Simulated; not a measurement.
Input for the program: R-r2SCAN/def2-TZVPPD on CH5N (SMILES CN) with ghost functions, monomers drawn apart or pushed together. Files ending in .json are basis or fitting sets from the Basis Set Exchange.

Input:
```yaml
crystal:
  periodic: [false, false, false]
  atoms:
    - {symbol: C, position_ang: [0.32310421, -0.46418298, 4.58397267]}
    - {symbol: N, position_ang: [-0.61172221, 0.52297165, 4.03244022]}
    - {symbol: H, position_ang: [1.30678067, -0.30433399, 4.14307452]}
    - {symbol: H, position_ang: [-0.00372926, -1.46385561, 4.29666235]}
    - {symbol: H, position_ang: [0.41995791, -0.43371066, 5.67509281]}
    - {symbol: H, position_ang: [-0.33182186, 1.46430254, 4.28281180]}
    - {symbol: H, position_ang: [-1.54617872, 0.38431965, 4.39819355]}
basis:
  gaussian:
    orbitals: def2-TZVPPD.json
    ghost_atoms:
      - {symbol: O, position_ang: [0.03629895, 0.48707082, 0.46075964]}
      - {symbol: H, position_ang: [-0.30128015, 0.52749047, 1.38019827]}
      - {symbol: H, position_ang: [-0.52079858, -0.15249446, 0.00807339]}
hamiltonian:
  xc: {name: r2SCAN}
scf: {lower_state_search: off}
```

The log:

```
WARN dft: RAYON_NUM_THREADS=1 ignored (pool sized by the plan → 1); use --threads N
Functional definition: r2SCAN
these checks for a lower state are left out or cut short: stability, starts, cluster_reference, orbital_swaps, neighbouring_geometries, increment
integrals: 0.10 GiB planned
934 factors; their error is unknown
mean field: 0.95 GiB planned
mean field evaluation 1: about -2599.5125 eV, gradient 6.3e1 eV
mean field evaluation 2: about -2585.8498 eV, gradient 9.6e1 eV
mean field evaluation 4: about -2607.7854 eV, gradient 6.1e0 eV
mean field evaluation 8: about -2607.8673 eV, gradient 2.4e-2 eV
mean field evaluation 16: about -2607.8453 eV, gradient 1.6e-5 eV
mean field -2607.84533135 eV, -95.8365482662 hartree, gradient 4.2e-6 eV, S^2 0.000000; 0 other end points of the search recorded, 0 dependent functions left out
reference -2607.84534450 eV, -95.8365487494 hartree; 9, 9 occupied and 224, 224 virtual orbitals, 934 factors
Total energy: -2607.84534450 eV, -95.8365487494 hartree
Checks for a lower state left out: stability, starts, cluster_reference, orbital_swaps, neighbouring_geometries, increment
```

The run converged.

Cost: very roughly 2.2 core-seconds.
